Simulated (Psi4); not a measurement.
**SCAN/6-31G(d) (spherical functions, sweep point 4) run of PHF2 (difluorophosphine)**

What is the vertical ionisation energy of PHF2 (difluorophosphine) at SCAN/6-31G* (spherical functions, sweep point 4)? 

The calculation is run with Psi4 1.11.

### Step 1. The structure to begin with

PHF2: 4 atoms, total charge 0, spin state singlet. As SMILES, `FPF`. The coordinates come from a GFN2-xTB relaxation.

Bond lengths: F1–P2 1.617 Å, P2–F3 1.617 Å, P2–H4 1.418 Å. Angles: F1–P2–F3 94.7°, F1–P2–H4 92.6°, F3–P2–H4 92.6°.

### Step 2. A single-point energy at SCAN/6-31G(d) (spherical functions, sweep point 4)

File calc.py:

```python
import psi4

psi4.set_memory('1600 MB')
psi4.set_num_threads(1)
psi4.set_output_file('psi4.out', False)

molecule = psi4.geometry("""
0 1
F      2.26899416     1.14116781    -0.46118766
P     -0.03930630    -0.81828921    -0.86927402
F     -2.22451000     1.25757494    -0.36970602
H     -0.00517785    -1.58045355     1.70016770
units bohr
symmetry c1
""")

psi4.set_options(dict(reference='rks', puream=True, scf_type='pk', dft_radial_points=99, dft_spherical_points=590))

energy_value, wavefunction = psi4.energy("scan/6-31G*", return_wfn=True)
print(f'scan/6-31G* energy: {energy_value:.10f} Eh')
```

Command:

```bash
python calc.py
```

psi4.out:

```text
[...]
  Running in c1 symmetry.
[...]
  Nuclear repulsion =  116.320293543093484
[...]
  Multiplicity = 1
[...]
  Nalpha       = 17
  Nbeta        = 17
[...]
    Number of basis functions: 48
[...]
   @RKS iter   1:  -541.54750290440029   -2.44111e-01   8.96619e-03 ADIIS/DIIS
[...]
   @RKS iter   7:  -541.60625978549479   -1.70334e-07   9.37959e-07 DIIS
[...]
    Orbital Energies [Eh]
    ---------------------
    Doubly Occupied:
       1A    -76.896279     2A    -24.502233     3A    -24.502154
       4A     -6.572212     5A     -4.722357     6A     -4.718873
       7A     -4.711201     8A     -1.178508     9A     -1.145605
      10A     -0.612732    11A     -0.470653    12A     -0.463593
      13A     -0.427787    14A     -0.377570    15A     -0.368936
      16A     -0.362520    17A     -0.256667
[...]
  @RKS Final Energy:  -541.60625978549479
   => Energetics <=
    Nuclear Repulsion Energy =            116.3202935430934843
    One-Electron Energy =                -982.7962144295133839
    Two-Electron Energy =                 369.4714176338059133
    DFT Exchange-Correlation Energy =     -44.6017565328807564
    Empirical Dispersion Energy =           0.0000000000000000
    VV10 Nonlocal Energy =                  0.0000000000000000
    Total Energy =                       -541.6062597854947853
[...]
 Multipole Moments:
 ------------------------------------------------------------------------------------
     Multipole            Electronic (a.u.)      Nuclear  (a.u.)        Total (a.u.)
 ------------------------------------------------------------------------------------
 L = 1.  Multiply by 2.5417464519 to convert [e a0] to [Debye]
 Dipole X            :         -0.0038778           -0.0109748           -0.0148526
 Dipole Y            :          0.7148980           -1.3196850           -0.6047870
 Dipole Z            :         -1.0540096            1.1019271            0.0479175
 Magnitude           :                                                    0.6068640
[...]
```

Standard output:

```text
scan/6-31G* energy: -541.6062597855 Eh
```

It took 6.6 s on 1 thread of Intel Xeon Platinum 8488C (Sapphire Rapids), shared host; peak memory 0.94 GiB.

### Step 3. The doublet cation at the same level

File job.py:

```python
import psi4

psi4.set_memory(1600000000)
psi4.set_num_threads(1)
psi4.core.set_output_file('f2hp.out', False)

molecule = psi4.geometry("""
1 2
F      2.26899416     1.14116781    -0.46118766
P     -0.03930630    -0.81828921    -0.86927402
F     -2.22451000     1.25757494    -0.36970602
H     -0.00517785    -1.58045355     1.70016770
units au
symmetry c1
""")

options = {'basis': '6-31G*', 'reference': 'uks', 'puream': True, 'scf_type': 'pk', 'dft_radial_points': 99, 'dft_spherical_points': 590, 'maxiter': 150}
psi4.set_options(options)

energy_value, wavefunction = psi4.energy('scan', return_wfn=True)
print('E =', round(energy_value, 9))
for k, v in sorted(psi4.core.scalar_variables().items()):
    print(f'{k:45s} {v:18.10f}')
```

Command:

```bash
python job.py
```

f2hp.out:

```text
[...]
  Running in c1 symmetry.
[...]
  Nuclear repulsion =  116.320293543093484
[...]
  Multiplicity = 2
[...]
  Nalpha       = 17
  Nbeta        = 16
[...]
    Number of basis functions: 48
[...]
   @UKS iter   1:  -541.14651997234466    1.56872e-01   8.23527e-03 ADIIS/DIIS
[...]
   @UKS iter  10:  -541.21031254437082   -3.22632e-09   4.07782e-07 DIIS
[...]
   @S^2 Observed:                7.556650126E-01
[...]
    Orbital Energies [Eh]
    ---------------------
    Alpha Occupied:
       1A    -77.263602     2A    -24.819738     3A    -24.819686
       4A     -6.932974     5A     -5.081988     6A     -5.080372
       7A     -5.077429     8A     -1.484986     9A     -1.451135
      10A     -0.934206    11A     -0.775976    12A     -0.771263
      13A     -0.738015    14A     -0.683071    15A     -0.673841
      16A     -0.656986    17A     -0.603432
    Alpha Virtual:
      18A     -0.354842    19A     -0.333755    20A     -0.177365
      21A      0.018863    22A      0.036600    23A      0.075364
      24A      0.078789    25A      0.242061    26A      0.243625
[...]
  @UKS Final Energy:  -541.21031254437082
   => Energetics <=
    Nuclear Repulsion Energy =            116.3202935430934843
    One-Electron Energy =                -971.9220705702985015
    Two-Electron Energy =                 358.5821944108068919
    DFT Exchange-Correlation Energy =     -44.1907299279726757
    Empirical Dispersion Energy =           0.0000000000000000
    VV10 Nonlocal Energy =                  0.0000000000000000
    Total Energy =                       -541.2103125443708223
[...]
 Multipole Moments:
 ------------------------------------------------------------------------------------
     Multipole            Electronic (a.u.)      Nuclear  (a.u.)        Total (a.u.)
 ------------------------------------------------------------------------------------
 L = 1.  Multiply by 2.5417464519 to convert [e a0] to [Debye]
 Dipole X            :         -0.0282690           -0.0109748           -0.0392437
 Dipole Y            :         -0.1952769           -1.3196850           -1.5149619
 Dipole Z            :         -1.1073331            1.1019271           -0.0054060
 Magnitude           :                                                    1.5154797
[...]
```

On the terminal:

```text
E = -541.210312544
CURRENT ENERGY                                   -541.2103125444
CURRENT REFERENCE ENERGY                         -541.2103125444
DD SOLVATION ENERGY                                 0.0000000000
DFT FUNCTIONAL TOTAL ENERGY                      -541.2103125444
DFT TOTAL ENERGY                                 -541.2103125444
DFT VV10 ENERGY                                     0.0000000000
DFT XC ENERGY                                     -44.1907299280
GRID ELECTRONS ALPHA                               16.9999988864
GRID ELECTRONS BETA                                15.9999990171
GRID ELECTRONS TOTAL                               32.9999979035
NUCLEAR REPULSION ENERGY                          116.3202935431
ONE-ELECTRON ENERGY                              -971.9220705703
PCM POLARIZATION ENERGY                             0.0000000000
PE ENERGY                                           0.0000000000
SCF ITERATION ENERGY                             -541.2103125444
SCF ITERATIONS                                     10.0000000000
SCF TOTAL ENERGY                                 -541.2103125444
TWO-ELECTRON ENERGY                               358.5821944108
XC GRID RADIAL POINTS                              99.0000000000
XC GRID SPHERICAL POINTS                          590.0000000000
XC GRID TOTAL POINTS                           224499.0000000000
```

Wall time 11 s (1 thread of Intel Xeon Platinum 8488C (Sapphire Rapids), shared host); peak memory 0.94 GiB.

### Step 4. Summary of results

At SCAN/6-31G* (spherical functions, sweep point 4):

| quantity | value |
| --- | --- |
| singlet PHF2: total energy | -541.60626 Eh |
| singlet PHF2: dipole moment | 1.54 D |
| singlet PHF2: HOMO energy | -6.98 eV |
| singlet PHF2: LUMO energy | -1.27 eV |
| singlet PHF2: HOMO–LUMO gap | 5.72 eV |
| doublet cation: total energy | -541.21031 Eh |
| doublet cation: HOMO energy (highest over α and β) | -16.42 eV |
| doublet cation: LUMO energy (lowest over α and β) | -14.41 eV |
| doublet cation: ⟨S²⟩ | 0.756 |
| vertical ionisation energy (to the doublet cation) | 10.774 eV |

In words: The vertical ionisation energy comes to 10.77 eV (248 kcal/mol). −ε(HOMO) before ionisation, 6.98 eV, is 3.79 eV below this ionisation energy.
